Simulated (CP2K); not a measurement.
# PBE/TZV2P-MOLOPT-PBE-GTH (core potential) run of Si2NH7 (SMILES [SiH3]N[SiH3]), part 2 of 2

CP2K 2026.2. Earlier steps stand in the parts before.

## Step 3: The distorted shape

File run.inp:

```
&GLOBAL
  PROJECT run
  RUN_TYPE ENERGY
  PRINT_LEVEL MEDIUM
&END

&FORCE_EVAL
  METHOD QS
  &DFT
    BASIS_SET_FILE_NAME BASIS_MOLOPT_UZH
    POTENTIAL_FILE_NAME POTENTIAL_UZH
    CHARGE 0
    MULTIPLICITY 1
    &QS
      METHOD GPW
      EPS_DEFAULT 1.0E-10
    &END
    &MGRID
      CUTOFF 400
      REL_CUTOFF 50
      NGRIDS 4
    &END
    &POISSON
      PERIODIC NONE
      POISSON_SOLVER MULTIPOLE
    &END
    &SCF
      SCF_GUESS ATOMIC
      EPS_SCF 1.0E-06
      MAX_SCF 100
      ADDED_MOS 10
      &DIAGONALIZATION
        ALGORITHM STANDARD
      &END
      &MIXING
        METHOD BROYDEN_MIXING
        ALPHA 0.3
        NBUFFER 8
      &END
    &END
    &XC
      &XC_FUNCTIONAL PBE
      &END
    &END
    &PRINT
      &MOMENTS
        PERIODIC F
        REFERENCE COM
        MAX_MOMENT 1
      &END
      &MO ON
        ENERGIES T
        OCCUPATION_NUMBERS T
        NDIGITS 6
        &EACH
          QS_SCF 0
        &END
        ADD_LAST NUMERIC
      &END
      &HIRSHFELD OFF
      &END
    &END
  &END
  &SUBSYS
    &CELL
      ABC [angstrom] 11.7 10.7 12.9
      PERIODIC NONE
    &END
    &COORD
      Si    -0.924489     1.127710    -2.623546
      N      0.238301     0.869730    -1.374886
      Si     1.114141    -0.565940    -0.988166
      H     -1.255299    -0.197940    -3.201796
      H     -0.413969     2.014680    -3.706146
      H     -2.155969     1.762880    -2.079996
      H      0.480301     1.686610    -0.830616
      H      0.521401    -1.672970    -1.778296
      H      0.897240    -1.243020     2.208320
      H      2.563141    -0.457860    -1.316876
    &END
    &TOPOLOGY
      &CENTER_COORDINATES
      &END
    &END
    &KIND Si
      BASIS_SET TZV2P-MOLOPT-PBE-GTH-q4
      POTENTIAL GTH-PBE-q4
    &END
    &KIND N
      BASIS_SET TZV2P-MOLOPT-PBE-GTH-q5
      POTENTIAL GTH-PBE-q5
    &END
    &KIND H
      BASIS_SET TZV2P-MOLOPT-PBE-GTH-q1
      POTENTIAL GTH-PBE-q1
    &END
  &END
&END
```

Run with:

```bash
$ OMP_NUM_THREADS=1 cp2k.psmp -i run.inp > run.out 2>&1
```

Standard output:

```text
CP2K| version string:                                       CP2K version 2026.2
 CP2K| Input file name                                                   run.inp

 GLOBAL| Basis set file name                                    BASIS_MOLOPT_UZH
 GLOBAL| Potential file name                                       POTENTIAL_UZH
 GLOBAL| Coordinate file name                                      __STD_INPUT__
 GLOBAL| Method name                                                        CP2K
 GLOBAL| Project name                                                        run
 GLOBAL| Run type                                                         ENERGY
 GLOBAL| FFT library                                                       FFTW3
 GLOBAL| Diagonalization library                                       ScaLAPACK
 GLOBAL| Global print level                                               MEDIUM
 GLOBAL| Total number of message passing processes                             1
 GLOBAL| Number of threads for this process                                    1
 GLOBAL| CPU model name                     Intel(R) Xeon(R) Processor @ 2.70GHz

 CELL| Volume [angstrom^3]:                                          1614.951000
 CELL| Vector a [angstrom]:      11.700     0.000     0.000   |a| =    11.700000
 CELL| Vector b [angstrom]:       0.000    10.700     0.000   |b| =    10.700000
 CELL| Vector c [angstrom]:       0.000     0.000    12.900   |c| =    12.900000
 CELL| Angle (b,c), alpha [degree]:                                    90.000000
 CELL| Angle (a,c), beta  [degree]:                                    90.000000
 CELL| Angle (a,b), gamma [degree]:                                    90.000000
 CELL| Numerically orthorhombic:                                             YES
 CELL| Periodicity                                                          NONE

 GENERATE| WARNING:: No connections detected for Hydrogen - Atom Nr:         9 !
 GENERATE|  Preliminary Number of Bonds generated:                             0
 GENERATE|  Achieved consistency in connectivity generation.

 PW_GRID| Information for grid number                                          1
 PW_GRID| Cutoff [a.u.]                                                     19.1
 PW_GRID| spherical cutoff:                                                   NO
 PW_GRID|   Bounds   1              0      49                Points:          50
 PW_GRID|   Bounds   2              0      49                Points:          50
 PW_GRID|   Bounds   3              0      49                Points:          50
 PW_GRID| Volume element (a.u.^3)  0.8719E-01     Volume (a.u.^3)     10898.2297
 PW_GRID| Grid span                                                    HALFSPACE

 DFT| Spin restricted Kohn-Sham (RKS) calculation                            RKS
 DFT| Multiplicity                                                             1
 DFT| Number of spin states                                                    1
 DFT| Charge                                                                   0
 DFT| Self-interaction correction (SIC)                                       NO
 DFT| Cutoffs: density                                              1.000000E-10
 DFT|          gradient                                             1.000000E-10
 DFT|          tau                                                  1.000000E-10
 DFT|          cutoff_smoothing_range                               0.000000E+00
 DFT| XC density smoothing                                                  NONE
 DFT| XC derivatives                                                          PW

 FUNCTIONAL| PBE:

 QS| Method:                                                                 GPW
 QS| Density plane wave grid type                        NON-SPHERICAL FULLSPACE
 QS| Number of grid levels:                                                    4
 QS| Density cutoff [a.u.]:                                                200.0
 QS| Multi grid cutoff [a.u.]: 1) grid level                               200.0
 QS|                           2) grid level                                66.7
 QS|                           3) grid level                                22.2
 QS|                           4) grid level                                 7.4
 QS| Grid level progression factor:                                          3.0
 QS| Relative density cutoff [a.u.]:                                        25.0
 QS| Interaction thresholds: eps_pgf_orb:                                1.0E-05
 QS|                         eps_filter_matrix:                          0.0E+00
 QS|                         eps_core_charge:                            1.0E-12
 QS|                         eps_rho_gspace:                             1.0E-10
 QS|                         eps_rho_rspace:                             1.0E-10
 QS|                         eps_gvg_rspace:                             1.0E-05
 QS|                         eps_ppl:                                    1.0E-02
 QS|                         eps_ppnl:                                   1.0E-07

 ATOMIC KIND INFORMATION

  1. Atomic kind: Si                                    Number of atoms:       2

     Orbital Basis Set                                   TZV2P-MOLOPT-PBE-GTH-q4

       Number of orbital shell sets:                                           1
       Number of orbital shells:                                               9
[... 130 lines left out ...]
  Step     Update method      Time    Convergence         Total energy    Change
[... 1 line left out ...]
  Decoupling Energy:                                               0.0000078346
[... 1 line left out ...]
  Decoupling Energy:                                               0.0000490539
[... 1 line left out ...]
  Decoupling Energy:                                               0.0000471519
[... 1 line left out ...]
  Decoupling Energy:                                               0.0000939889
[... 1 line left out ...]
  Decoupling Energy:                                               0.0001707068
[... 1 line left out ...]
  Decoupling Energy:                                               0.0001926046
[... 1 line left out ...]
  Decoupling Energy:                                               0.0002443531
[... 1 line left out ...]
  Decoupling Energy:                                               0.0002647590
[... 1 line left out ...]
  Decoupling Energy:                                               0.0002974618
[... 1 line left out ...]
  Decoupling Energy:                                               0.0003081138
[... 1 line left out ...]
  Decoupling Energy:                                               0.0003153151
[... 1 line left out ...]
  Decoupling Energy:                                               0.0003157044
[... 1 line left out ...]
  Decoupling Energy:                                               0.0003157516
[... 1 line left out ...]
  Decoupling Energy:                                               0.0003159807
[... 1 line left out ...]
  Decoupling Energy:                                               0.0003160950
[... 1 line left out ...]
  Decoupling Energy:                                               0.0003162231
[... 1 line left out ...]
  Decoupling Energy:                                               0.0003162990
[... 1 line left out ...]
  Decoupling Energy:                                               0.0003163836
[... 1 line left out ...]
  Decoupling Energy:                                               0.0003163757
[... 1 line left out ...]
  Decoupling Energy:                                               0.0003163852
[... 1 line left out ...]
  Decoupling Energy:                                               0.0003163965
[... 1 line left out ...]
  Decoupling Energy:                                               0.0003164165
[... 1 line left out ...]
  Decoupling Energy:                                               0.0003164277
[... 1 line left out ...]
  Decoupling Energy:                                               0.0003164316
[... 2 lines left out ...]
  *** SCF run converged in    24 steps ***

  Electronic density on regular grids:        -20.0000000000        0.0000000000
  Core density on regular grids:               19.9999999978       -0.0000000022
  Total charge density on r-space grids:       -0.0000000022
  Total charge density g-space grids:          -0.0000000022

  Overlap energy of the core charge distribution:               0.00000015114599
  Self energy of the core charge distribution:                -55.20842793448802
  Core Hamiltonian energy:                                     15.02969621937254
  Hartree energy:                                              25.66295899428835
  Exchange-correlation energy:                                 -7.29719363460923

  Total energy:                                               -21.81296620429037

 MO| EIGENVALUES AND OCCUPATION NUMBERS
 MO|
 MO|  Index      Eigenvalue [a.u.]        Eigenvalue [eV]             Occupation
 MO|      1              -0.803167             -21.855273               2.000000
 MO|      2              -0.519229             -14.128942               2.000000
 MO|      3              -0.507349             -13.805663               2.000000
[... 16 lines of this table left out ...]
 MO|     20               0.070031               1.905638               0.000000
 MO| Sum:                                                              20.000000
 MO| E(Fermi):           -0.193235 a.u.         -5.258204 eV
 MO| Band gap:            0.050523 a.u.          1.374802 eV

 !-----------------------------------------------------------------------------!
                     Mulliken Population Analysis

 #  Atom  Element  Kind  Atomic population                           Net charge
       1     Si       1          3.487296                              0.512704
       2     N        2          5.418860                             -0.418860
       3     Si       1          3.625725                              0.374275
[... 6 lines of this table left out ...]
      10     H        3          1.060842                             -0.060842
 # Total charge                             20.000000                  0.000000

 !-----------------------------------------------------------------------------!

 ELECTRIC/MAGNETIC MOMENTS
  Reference Point [Bohr]             10.89787767     10.51794562     10.38683515
  Charges
    Electronic=    -20.00000000    Core=    20.00000000    Total=     0.00000000
  Dipoles are based on the traditional operator.
  Dipole moment [Debye]
    X=  0.1507355E-01 Y=  0.1837077E+01 Z= -0.2653562E+01  Total=      3.2274555

 ENERGY| Total FORCE_EVAL ( QS ) energy [hartree]            -21.812966204290372

 MEMORY| Estimated peak process memory [MiB]                                2219

 -------------------------------------------------------------------------------
 ----                             MULTIGRID INFO                            ----
 -------------------------------------------------------------------------------
 count for grid        1:          20739          cutoff [a.u.]          200.00
 count for grid        2:          14514          cutoff [a.u.]           66.67
 count for grid        3:          10964          cutoff [a.u.]           22.22
 count for grid        4:           4570          cutoff [a.u.]            7.41
 total gridlevel count  :          50787

 -------------------------------------------------------------------------------
 -                                                                             -
 -                                T I M I N G                                  -
 -                                                                             -
 -------------------------------------------------------------------------------
 SUBROUTINE                       CALLS  ASD         SELF TIME        TOTAL TIME
                                MAXIMUM       AVERAGE  MAXIMUM  AVERAGE  MAXIMUM
 CP2K                                 1  1.0    0.059    0.059  183.350  183.350
 qs_energies                          1  2.0    0.000    0.000  182.121  182.121
 scf_env_do_scf                       1  3.0    0.000    0.000  178.864  178.864
 scf_env_do_scf_inner_loop           24  4.0    0.005    0.005  178.863  178.863
 qs_ks_update_qs_env                 24  5.0    0.001    0.001  122.827  122.827
 rebuild_ks_matrix                   24  6.0    0.000    0.000  122.818  122.818
 qs_ks_build_kohn_sham_matrix        24  7.0    0.011    0.011  122.818  122.818
 fft_wrap_pw1pw2                    437 10.1    0.023    0.023   96.621   96.621
 fft_wrap_pw1pw2_200                290 11.4    6.563    6.563   93.652   93.652
 qs_vxc_create                       24  8.0    0.003    0.003   89.561   89.561
 xc_vxc_pw_create                    24  9.0    1.291    1.291   89.558   89.558
 xc_pw_derive                       144 11.0    0.006    0.006   55.876   55.876
 xc_rho_set_and_dset_create          24 10.0    1.341    1.341   47.900   47.900
 fft3d_s                            438 12.1   40.148   40.148   40.187   40.187
 xc_pw_divergence                    24 10.0    0.004    0.004   39.527   39.527
 -------------------------------------------------------------------------------

 -------------------------------------------------------------------------------
```

It took 3.1 min on 1 thread of Intel Xeon at 2.70GHz, shared host; peak memory 2.2 GiB.

## Step 4: Outcome

What follows sums up all 2 parts.

Level: PBE/TZV2P-MOLOPT-PBE-GTH (core potential).

| quantity | value |
| --- | --- |
| first shape: total energy | -21.95913 Eh |
| first shape: dipole moment | 0.90 D |
| first shape: HOMO energy | -6.20 eV |
| first shape: LUMO energy | -0.96 eV |
| first shape: HOMO–LUMO gap | 5.25 eV |
| distorted shape: total energy | -21.81297 Eh |
| distorted shape: dipole moment | 3.23 D |
| distorted shape: HOMO energy | -5.26 eV |
| distorted shape: LUMO energy | -3.88 eV |
| distorted shape: HOMO–LUMO gap | 1.37 eV |
| energy change with the Si3–H9 bond stretched from 1.488 to 3.275 Å | 3.977 eV |

What this shows: One bond (distorted shape) is far stretched, which a spin-restricted single reference describes badly; a broken-symmetry solution may lie lower. With the Si3–H9 bond stretched from 1.488 to 3.275 Å the energy rises by 3.98 eV (92 kcal/mol). The first shape isn't relaxed at this level, so the change isn't measured from a minimum. A restricted reference can't describe the breaking bond well at this length.
